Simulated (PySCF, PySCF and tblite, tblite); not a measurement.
# C₃H₇F: conformers and averaged spectra

Which conformers does C₃H₇F (`CCCF`) populate, and what do their averaged NMR parameters look like?

Computed with tblite 0.8.0 (tight binding) and PySCF 2.14.0 (DFT, with response routines of our own); each step states its level. Atoms count from 0 throughout.

### Step 1. The starting structure

11 atoms, charge 0, multiplicity 1; geometry from: MMFF94s geometry.

Bonds of the start (Å): C0–C1 1.54, C0–H4 1.09, C0–H5 1.08, C0–H6 1.09, C1–C2 1.51, C1–H7 1.09, C1–H8 1.10, C2–F3 1.35, C2–H10 1.10, C2–H9 1.10.

### Step 2. GFN2-xTB relaxation, conformer 1

What the job is given:

```
{"job": {"xc": "GFN2-xTB", "basis": "xTB", "kind": "relax"}, "charge": 0, "multiplicity": 1}
C      1.188200    -0.478900     0.083500
C      0.128500     0.618200    -0.097100
C     -1.264700     0.041000    -0.092900
F     -1.530300    -0.528000     1.097700
H      1.125700    -1.204100    -0.725600
H      2.178600    -0.040800     0.084600
H      1.040300    -1.008100     1.025200
H      0.324400     1.157900    -1.018100
H      0.235600     1.325000     0.738600
H     -2.016800     0.835300    -0.245100
H     -1.404100    -0.714800    -0.876700
```

Command:

```console
$ OMP_NUM_THREADS=1 python ens_run.py task.json out
```

The driver reads the study from task.json and runs its stages one after another.

The program printed:

```text
step      E/eV     max force
  0    -400.63807    1.142
  1    -400.66276    0.185
  2    -400.66466    0.118
  3    -400.66635    0.099
  4    -400.66713    0.089
  5    -400.66805    0.073
  6    -400.66843    0.048
  7    -400.66874    0.050
  8    -400.66896    0.037
  9    -400.66896    0.037
 10    -400.66905    0.023
 11    -400.66914    0.024
 12    -400.66919    0.023
 13    -400.66928    0.030
 14    -400.66932    0.030
 15    -400.66936    0.025
 16    -400.66941    0.022
 17    -400.66947    0.023
 18    -400.66953    0.024
 19    -400.66957    0.023
 20    -400.66961    0.022
 21    -400.66966    0.025
 22    -400.66973    0.029
 23    -400.66982    0.031
 24    -400.66991    0.030
 25    -400.66999    0.031
 26    -400.67011    0.039
 27    -400.67025    0.039
 28    -400.67038    0.028
 29    -400.67046    0.020
 30    -400.67050    0.015
 31    -400.67052    0.011
 32    -400.67053    0.008
 33    -400.67054    0.006
 34    -400.67055    0.009
 35    -400.67055    0.007
 36    -400.67056    0.006
 37    -400.67056    0.005
 38    -400.67056    0.005
 39    -400.67057    0.004
 40    -400.67057    0.004
```

Relaxing gained 0.032 eV and moved the atoms by 0.04 Å on average (rms).

GFN2-xTB relaxation, conformer 2:

What the job is given:

```
{"job": {"xc": "GFN2-xTB", "basis": "xTB", "kind": "relax"}, "charge": 0, "multiplicity": 1}
C     -1.265800     0.099500    -0.260700
C      0.054500    -0.587500    -0.064300
C      1.171600     0.388200     0.290900
F      2.321500    -0.290500     0.447900
H     -2.051000    -0.631800    -0.497400
H     -1.588300     0.633400     0.643200
H     -1.217600     0.828100    -1.083900
H      0.341200    -1.141600    -0.954700
H     -0.020700    -1.338200     0.747800
H      1.312600     1.117700    -0.510700
H      0.947500     0.925400     1.215900
```

The program printed:

```text
step      E/eV     max force
  0    -400.63998    1.046
  1    -400.67287    0.226
  2    -400.67527    0.154
  3    -400.67712    0.118
  4    -400.67801    0.096
  5    -400.67890    0.079
  6    -400.67913    0.030
  7    -400.67913    0.030
  8    -400.67920    0.027
  9    -400.67937    0.025
 10    -400.67940    0.023
 11    -400.67947    0.018
 12    -400.67951    0.019
 13    -400.67956    0.020
 14    -400.67960    0.014
 15    -400.67963    0.014
 16    -400.67965    0.015
 17    -400.67968    0.016
 18    -400.67970    0.012
 19    -400.67972    0.011
 20    -400.67973    0.009
 21    -400.67975    0.009
 22    -400.67975    0.006
 23    -400.67975    0.004
```

The energy fell by 0.040 eV, and the atoms moved 0.02 Å (root mean square).

### Step 3. DFT optimisation, start 1: PBE0-D3(BJ)/def2-SVP

What the job is given:

```
{"job": {"kind": "geom", "xc": "PBE0", "basis": "def2-SVP", "d3": "d3bj", "grid": 1, "maxiter": 40}, "charge": 0, "multiplicity": 1}
C      1.192895    -0.479782     0.069460
C      0.147042     0.618420    -0.083410
C     -1.265336     0.051567    -0.091929
F     -1.574839    -0.489124     1.134342
H      1.147243    -1.170660    -0.769842
H      2.190994    -0.051460     0.111472
H      1.016011    -1.037138     0.986135
H      0.299744     1.161522    -1.017553
H      0.232980     1.326422     0.742996
H     -2.011561     0.829675    -0.284237
H     -1.369749    -0.756771    -0.823398
```

The program printed:

```text
step      E/eV     max force
  0     -5931.28734   0.9798
  1     -5931.31916   0.3566
  2     -5931.31927   0.2325
  3     -5931.32383   0.0435
  4     -5931.32423   0.0917
  5     -5931.32451   0.0100
```

It took 12 s on 1 thread of Arm Neoverse V2, shared host; peak memory 0.36 GiB.

The energy fell by 0.037 eV, and the atoms moved 0.06 Å (root mean square).

### Step 4. DFT optimisation, start 2: PBE0-D3(BJ)/def2-SVP

What the job is given:

```
{"job": {"kind": "geom", "xc": "PBE0", "basis": "def2-SVP", "d3": "d3bj", "grid": 1, "maxiter": 40}, "charge": 0, "multiplicity": 1}
C     -1.277802     0.103086    -0.261009
C      0.053964    -0.606632    -0.058650
C      1.154051     0.386771     0.284597
F      2.351838    -0.264983     0.461468
H     -2.054246    -0.617425    -0.503356
H     -1.570594     0.633568     0.642315
H     -1.209469     0.822163    -1.074304
H      0.335096    -1.143705    -0.966568
H     -0.027728    -1.335116     0.750344
H      1.307889     1.111457    -0.522092
H      0.942426     0.913488     1.221292
```

The program printed:

```text
step      E/eV     max force
  0     -5931.27192   0.8767
  1     -5931.30379   0.1742
  2     -5931.30448   0.0258
  3     -5931.30450   0.0216
```

Run time: 7.5 s. Hardware: 1 thread of Arm Neoverse V2, shared host; peak memory 0.36 GiB.

The energy fell by 0.033 eV, and the atoms moved 0.02 Å (root mean square).

### Step 5. Shieldings, conformer 1: PBE0/pcSseg-1

What the job is given:

```
{"job": {"xc": "PBE0", "basis": "pcSseg-1", "kind": "nmr", "pop": true}, "charge": 0, "multiplicity": 1}
C      1.194903    -0.476029     0.088483
C      0.136529     0.599574    -0.093412
C     -1.272677     0.055237    -0.084709
F     -1.537496    -0.574827     1.109819
H      1.162535    -1.212121    -0.731116
H      2.206814    -0.045690     0.112850
H      1.032975    -1.019519     1.030817
H      0.285073     1.136384    -1.046256
H      0.222871     1.356470     0.704657
H     -2.011325     0.864318    -0.219958
H     -1.414777    -0.681126    -0.897140
```

The program printed:

```text
coarse grid: 8688 points
cycle   1  E = -218.0322026651  dE =  1.784e-01  |g| = 4.816e-01  |ddm| = 2.594e+00
cycle   2  E = -218.0087551654  dE =  2.345e-02  |g| = 6.384e-01  |ddm| = 7.461e-01
cycle   3  E = -218.0757853026  dE = -6.703e-02  |g| = 4.747e-02  |ddm| = 4.241e-01
cycle   4  E = -218.0760986860  dE = -3.134e-04  |g| = 2.437e-02  |ddm| = 4.229e-02
cycle   5  E = -218.0762283053  dE = -1.296e-04  |g| = 3.259e-03  |ddm| = 1.910e-02
cycle   6  E = -218.0762304797  dE = -2.174e-06  |g| = 6.015e-04  |ddm| = 2.490e-03
final grid: 82832 points
cycle   7  E = -218.1068018760  dE = -2.542e-05  |g| = 7.286e-03  |ddm| = 1.662e-02
cycle   8  E = -218.1067952683  dE =  6.608e-06  |g| = 9.412e-03  |ddm| = 1.161e-02
cycle   9  E = -218.1068144907  dE = -1.922e-05  |g| = 7.768e-04  |ddm| = 6.188e-03
cycle  10  E = -218.1068145835  dE = -9.278e-08  |g| = 1.891e-04  |ddm| = 6.242e-04
cycle  11  E = -218.1068145889  dE = -5.423e-09  |g| = 3.094e-05  |ddm| = 1.185e-04
cycle  12  E = -218.1068145891  dE = -1.892e-10  |g| = 1.107e-05  |ddm| = 2.895e-05
converged SCF energy = -218.1068145891

GIAO shielding tensors (ppm)
atom      isotropic    diamagn.    paramagn.     s11        s22        s33       span
  0 C      172.513     247.066     -74.553    157.785    174.411    185.342     27.557
  1 C      157.209     248.016     -90.807    146.988    157.430    167.210     20.222
  2 C       99.471     241.678    -142.207     65.057     83.818    149.539     84.482
  3 F      422.313     473.400     -51.087    375.927    436.001    455.012     79.085
  4 H       30.533      29.641       0.892     26.776     27.997     36.827     10.051
  5 H       30.214      28.825       1.389     25.814     27.755     37.071     11.258
  6 H       29.787      29.489       0.298     25.232     28.968     35.162      9.931
  7 H       30.170      30.338      -0.167     25.789     28.515     36.208     10.418
  8 H       29.486      30.093      -0.606     25.345     28.091     35.023      9.678
  9 H       26.698      28.106      -1.408     22.393     26.831     30.870      8.476
 10 H       27.063      28.885      -1.822     22.876     27.022     31.291      8.415
```

Wall time 4.9 s (1 thread of Arm Neoverse V2, shared host); peak memory 0.49 GiB.

Key values: HOMO -9.20 eV, LUMO 1.54 eV; dipole 1.81 D.

### Step 6. Single-point energy, conformer 1: PBE0/def2-TZVP

Changed since step 5:

```diff
@@ -1,2 +1,2 @@
-{"job": {"xc": "PBE0", "basis": "pcSseg-1", "kind": "nmr", "pop": true}, "charge": 0, "multiplicity": 1}
+{"job": {"xc": "PBE0", "basis": "def2-TZVP", "kind": "sp"}, "charge": 0, "multiplicity": 1}
 C      1.194903    -0.476029     0.088483
```

The program printed:

```text
coarse grid: 8688 points
cycle   1  E = -218.1729136644  dE =  1.739e-01  |g| = 5.009e-01  |ddm| = 2.133e+00
cycle   2  E = -218.1400838438  dE =  3.283e-02  |g| = 6.960e-01  |ddm| = 8.938e-01
cycle   3  E = -218.2195763278  dE = -7.949e-02  |g| = 5.791e-02  |ddm| = 5.511e-01
cycle   4  E = -218.2200246747  dE = -4.483e-04  |g| = 2.963e-02  |ddm| = 4.774e-02
cycle   5  E = -218.2202115656  dE = -1.869e-04  |g| = 4.129e-03  |ddm| = 2.160e-02
cycle   6  E = -218.2202150473  dE = -3.482e-06  |g| = 5.480e-04  |ddm| = 3.497e-03
final grid: 82832 points
cycle   7  E = -218.2171240558  dE = -5.650e-05  |g| = 7.006e-03  |ddm| = 3.687e-02
cycle   8  E = -218.2171187424  dE =  5.313e-06  |g| = 8.654e-03  |ddm| = 1.003e-02
cycle   9  E = -218.2171354464  dE = -1.670e-05  |g| = 8.762e-04  |ddm| = 5.494e-03
cycle  10  E = -218.2171355431  dE = -9.672e-08  |g| = 3.159e-04  |ddm| = 8.177e-04
cycle  11  E = -218.2171355586  dE = -1.552e-08  |g| = 4.270e-05  |ddm| = 2.357e-04
cycle  12  E = -218.2171355590  dE = -3.609e-10  |g| = 1.379e-05  |ddm| = 4.197e-05
converged SCF energy = -218.2171355590
```

Wall time 3.7 s (1 thread of Arm Neoverse V2, shared host); peak memory 0.71 GiB.

This run: HOMO -9.21 eV, LUMO 1.29 eV; dipole 1.74 D.

### Step 7. Shieldings, conformer 2: PBE0/pcSseg-1

What the job is given:

```
{"job": {"xc": "PBE0", "basis": "pcSseg-1", "kind": "nmr", "pop": false}, "charge": 0, "multiplicity": 1}
C     -1.275681     0.101193    -0.257856
C      0.061538    -0.592645    -0.058196
C      1.169743     0.375476     0.284090
F      2.352570    -0.294827     0.473574
H     -2.065553    -0.621601    -0.507793
H     -1.593398     0.636298     0.651409
H     -1.231165     0.837686    -1.076310
H      0.350904    -1.144559    -0.967732
H     -0.006957    -1.339464     0.750104
H      1.311517     1.113028    -0.526364
H      0.931909     0.932086     1.209111
```

The program printed:

```text
coarse grid: 8688 points
cycle   1  E = -218.0334960361  dE =  1.802e-01  |g| = 4.728e-01  |ddm| = 2.597e+00
cycle   2  E = -218.0150218432  dE =  1.847e-02  |g| = 6.107e-01  |ddm| = 7.362e-01
cycle   3  E = -218.0748686406  dE = -5.985e-02  |g| = 4.704e-02  |ddm| = 4.097e-01
cycle   4  E = -218.0751795628  dE = -3.109e-04  |g| = 2.430e-02  |ddm| = 4.228e-02
cycle   5  E = -218.0753105746  dE = -1.310e-04  |g| = 2.894e-03  |ddm| = 1.940e-02
cycle   6  E = -218.0753122076  dE = -1.633e-06  |g| = 9.506e-04  |ddm| = 2.326e-03
final grid: 82832 points
cycle   7  E = -218.1060071731  dE = -2.478e-05  |g| = 7.115e-03  |ddm| = 1.689e-02
cycle   8  E = -218.1060004099  dE =  6.763e-06  |g| = 9.334e-03  |ddm| = 1.154e-02
cycle   9  E = -218.1060190781  dE = -1.867e-05  |g| = 8.104e-04  |ddm| = 6.255e-03
cycle  10  E = -218.1060191814  dE = -1.032e-07  |g| = 1.693e-04  |ddm| = 6.619e-04
cycle  11  E = -218.1060191856  dE = -4.265e-09  |g| = 3.155e-05  |ddm| = 1.044e-04
cycle  12  E = -218.1060191858  dE = -2.012e-10  |g| = 1.179e-05  |ddm| = 2.844e-05
converged SCF energy = -218.1060191858

GIAO shielding tensors (ppm)
atom      isotropic    diamagn.    paramagn.     s11        s22        s33       span
  0 C      175.216     247.838     -72.621    168.667    170.034    186.949     18.282
  1 C      157.882     247.405     -89.522    142.471    161.933    169.243     26.773
  2 C       98.257     243.451    -145.194     57.713     79.782    157.275     99.563
  3 F      411.145     470.530     -59.385    381.607    397.199    454.629     73.023
  4 H       30.098      28.761       1.337     25.900     27.464     36.929     11.029
  5 H       30.624      29.767       0.858     26.475     28.503     36.895     10.419
  6 H       30.629      29.761       0.868     26.479     28.508     36.900     10.421
  7 H       29.621      30.119      -0.498     25.660     28.594     34.609      8.949
  8 H       29.630      30.127      -0.497     25.658     28.623     34.609      8.951
  9 H       27.015      29.139      -2.124     22.941     28.241     29.865      6.924
 10 H       27.026      29.152      -2.126     22.914     28.280     29.883      6.968
```

Wall time 4 s (1 thread of Arm Neoverse V2, shared host); peak memory 0.5 GiB.

This run: HOMO -9.18 eV, LUMO 1.42 eV; dipole 1.91 D.

### Step 8. Single-point energy, conformer 2: PBE0/def2-TZVP

Changed since step 7:

```diff
@@ -1,2 +1,2 @@
-{"job": {"xc": "PBE0", "basis": "pcSseg-1", "kind": "nmr", "pop": false}, "charge": 0, "multiplicity": 1}
+{"job": {"xc": "PBE0", "basis": "def2-TZVP", "kind": "sp"}, "charge": 0, "multiplicity": 1}
 C     -1.275681     0.101193    -0.257856
```

The program printed:

```text
coarse grid: 8688 points
cycle   1  E = -218.1754389460  dE =  1.752e-01  |g| = 4.907e-01  |ddm| = 2.148e+00
cycle   2  E = -218.1492014677  dE =  2.624e-02  |g| = 6.637e-01  |ddm| = 1.043e+00
cycle   3  E = -218.2196081823  dE = -7.041e-02  |g| = 5.759e-02  |ddm| = 6.537e-01
cycle   4  E = -218.2200504514  dE = -4.423e-04  |g| = 2.968e-02  |ddm| = 4.705e-02
cycle   5  E = -218.2202421590  dE = -1.917e-04  |g| = 3.521e-03  |ddm| = 2.133e-02
cycle   6  E = -218.2202445786  dE = -2.420e-06  |g| = 9.049e-04  |ddm| = 2.465e-03
final grid: 82832 points
cycle   7  E = -218.2168484523  dE = -5.438e-05  |g| = 6.795e-03  |ddm| = 4.005e-02
cycle   8  E = -218.2168430063  dE =  5.446e-06  |g| = 8.558e-03  |ddm| = 9.517e-03
cycle   9  E = -218.2168590109  dE = -1.600e-05  |g| = 9.485e-04  |ddm| = 5.280e-03
cycle  10  E = -218.2168591335  dE = -1.227e-07  |g| = 2.855e-04  |ddm| = 1.070e-03
cycle  11  E = -218.2168591464  dE = -1.281e-08  |g| = 3.999e-05  |ddm| = 2.324e-04
cycle  12  E = -218.2168591467  dE = -3.188e-10  |g| = 1.545e-05  |ddm| = 3.685e-05
converged SCF energy = -218.2168591467
```

Run time: 3.6 s. Hardware: 1 thread of Arm Neoverse V2, shared host; peak memory 0.69 GiB.

In short: HOMO -9.19 eV, LUMO 1.16 eV; dipole 1.84 D.

### Step 9. Boltzmann average: properties at PBE0/pcSseg-1

What the job is given:

```
{"job": {"study": "conf", "smiles": "CCCF", "search": {"seed": 4433, "n_embed": 90, "ff_keep": 14, "window": 4.0, "nmax": 5, "temps": [200, 250, 298.15, 350, 400], "t_ref": 298.15, "order": 0.0005, "geom": true}, "level": {"nmr": {"xc": "PBE0", "basis": "pcSseg-1"}, "sp": {"xc": "PBE0", "basis": "def2-TZVP"}}, "kind": "conf"}, "charge": 0, "multiplicity": 1}
C      1.194903    -0.476029     0.088483
C      0.136529     0.599574    -0.093412
C     -1.272677     0.055237    -0.084709
F     -1.537496    -0.574827     1.109819
H      1.162535    -1.212121    -0.731116
H      2.206814    -0.045690     0.112850
H      1.032975    -1.019519     1.030817
H      0.285073     1.136384    -1.046256
H      0.222871     1.356470     0.704657
H     -2.011325     0.864318    -0.219958
H     -1.414777    -0.681126    -0.897140
```

The program printed:

```text
conformer  sym    E(xTB)   E(DFT)   G(298.15 K)  weight  dipole/D
    1     C1      0.279    0.000    0.000   0.7204    1.743
    2     Cs      0.000    0.196    0.561   0.2796    1.840

mean shielding (ppm) by class
class atoms           200 K      250 K   298.15 K      350 K      400 K
  0 C  0            173.186    173.235    173.269    173.295    173.314
  1 C  1            157.377    157.389    157.398    157.404    157.409
  2 C  2             99.169     99.147     99.132      99.12     99.112
  3 F  3            419.533    419.329    419.191    419.083    419.005
  4 H  4,5,6         30.246     30.251     30.254     30.257     30.259
  5 H  7,8           29.778     29.774     29.772      29.77     29.768
  6 H  9,10          26.915     26.918      26.92     26.921     26.922
```

Wall time 17 s (1 thread of Arm Neoverse V2, shared host). This counts the runs that the step sums up.

The search (ETKDG and KDG, MMFF94s, GFN2-xTB) embedded 90 structures, kept 2 distinct ones after the force field and 2 after xTB; 2 were carried on (window 4.0 kcal/mol at the search's own energies). Energies: PBE0/def2-TZVP with D3(BJ).

The conformers at 298 K:

| no. | group | mirror pair | ΔE xTB | ΔE DFT | ΔG | weight (%) | μ (D) | C0–C1–C2–F3 (°) | A, B, C (GHz) |
| --- | --- | --- | --- | --- | --- | --- | --- | --- | --- |
| 1 | C1 | yes | 0.28 | 0.00 | 0.00 | 72.0 | 1.74 | 60 | 14.56, 5.16, 4.33 |
| 2 | Cs | no | 0.00 | 0.20 | 0.56 | 28.0 | 1.84 | 179 | 27.37, 3.77, 3.53 |

Energies in kcal/mol. ΔG holds xTB vibrations and rotation, symmetry numbers and mirror pairs.

Weights (%) by temperature:

| no. | 200 K | 250 K | 298 K | 350 K | 400 K |
| --- | --- | --- | --- | --- | --- |
| 1 | 75.1 | 73.3 | 72.0 | 71.1 | 70.4 |
| 2 | 24.9 | 26.7 | 28.0 | 28.9 | 29.6 |

Other ways of weighting, at the same temperature:

| scheme | 1 | 2 | mean μ (D) |
| --- | --- | --- | --- |
| DFT free energy | 72 | 28 | 1.77 |
| DFT energy, symmetry counted | 74 | 26 | 1.77 |
| DFT energy alone | 58 | 42 | 1.78 |
| xTB energy, symmetry counted | 56 | 44 | 1.79 |
| xTB free energy | 54 | 46 | 1.79 |
| lowest conformer only | 100 | 0 | 1.74 |
| equal weights | 50 | 50 | 1.79 |
| conformers found from three starts alone | 100 | 0 | 1.74 |

Shifts against references run at the same level (19F CFCl3 177.2, 13C TMS 184.4, 1H TMS 31.27 ppm of shielding), by class of atoms, at 298 K:

| atoms | environment | no. 1 | no. 2 | average |
| --- | --- | --- | --- | --- |
| C2 | sp3 CH2 bonded to F | 84.9 | 86.2 | 85.3 |
| C1 | sp3 CH2 | 27.2 | 26.5 | 27.0 |
| C0 | methyl carbon | 11.9 | 9.2 | 11.1 |
| H9, H10 | hydrogen on an sp3 CH2 bonded to F | 4.39 | 4.25 | 4.35 |
| H7, H8 | hydrogen on an sp3 CH2 | 1.44 | 1.64 | 1.50 |
| H4, H5, H6 | hydrogen on a methyl carbon | 1.09 | 0.82 | 1.01 |
| F3 | fluorine on an sp3 carbon | -245.1 | -233.9 | -241.9 |

Effective distances for nuclear Overhauser effects, ⟨r⁻⁶⟩^(−1/6) over all pairs of two classes (Å): H7···H9 2.59; H4···H7 2.64; H4···H9 3.14.

(Continued in part 2 of 4.)
